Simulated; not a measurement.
**Redistribution: C3H6F2O + C4H8S → C2H4F2O + C5H10S**

Species: C3H6F2O `CC(F)OCF`, singlet; C4H8S (tetrahydrothiophene) `C1CCSC1`, singlet; C2H4F2O `FCOCF`, singlet; C5H10S (2-methyltetrahydrothiophene) `CC1CCCS1`, singlet. The partners trade CH3 for H; both sit on C, so the bond types are kept.

Shapes, held fixed at every level: PBE0-D4/def2-TZVP. Flexible molecules stand in one conformer, not always the lowest. Programs: an electronic-structure code. The zero-point and thermal change to 298 K, harmonic and unscaled (PBE0-D4/def2-TZVP), is +1.3 kJ/mol.

Problem. Estimate ΔH(298 K) of this reaction.

Solution. The highest level, CCSD(T)/CBS estimate, gives ΔH(298 K) = +19.8 kJ/mol; the levels span +17.6 to +23.4. The column of differences is taken from that level and isn't an error. No measured value is set beside it here. The CBS estimate extrapolates MP2 from def2-TZVPP and def2-QZVPP and adds CCSD(T) − MP2 in the triple-zeta set, cores frozen.

```
                level                   kind  ΔH(298 K) (kJ/mol)  less CCSD(T)/CBS estimate
    PBE-D4/def2-TZVPP                    GGA               +19.8                        0.0
 r2SCAN-D4/def2-TZVPP               meta-GGA               +23.4                       +3.6
  B3LYP-D4/def2-TZVPP          global hybrid               +20.0                       +0.2
   PBE0-D4/def2-TZVPP          global hybrid               +20.5                       +0.7
r2SCAN0-D4/def2-TZVPP          global hybrid               +23.0                       +3.2
         MP2/def2-SVP    perturbation theory               +17.6                       -2.2
   CCSD(T)/def2-TZVPP  coupled cluster or CI               +18.9                       -0.9
 CCSD(T)/CBS estimate  coupled cluster or CI               +19.8                        0.0
```

Run times: 32 of the runs behind this (inputs of 9 to 16 atoms) needed 1.3 s to 3.8 min of wall time each (median 3.5 s), on 2 to 4 threads of AMD EPYC 7R13 or Arm Neoverse V2 (where recorded), plus one NVIDIA H100 GPU for 8 of the runs. Some hosts and some GPUs were shared with other jobs. The program was a development build.
